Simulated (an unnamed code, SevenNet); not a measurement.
For CdCl2 (R-3m, No. 166), the machine-learned potential SevenNet-0 (trained on PBE and PBE+U data) gives:

| Property | Value |
|---|---|
| lattice constant a | 3.908 Å |
| c axis length | 19.952 Å |

Question: What does LDA in the unnamed code (plane waves, PAW) give for the same quantities?

Answer: 
- lattice constant a: 3.767 Å (falls by 3.6 %)
- lattice parameter c: 17.009 Å (drops by 15 %)

Changes are worked out from the printed values.

Unless a cell is named, each level is at its own relaxed cell (SevenNet-0 29.32, LDA 23.23 Å³/atom).

The unnamed code's density-functional and Hartree–Fock values are scalar-relativistic unless marked +SOC, with PAW data made under PBE.

The unnamed code is an electronic-structure program.
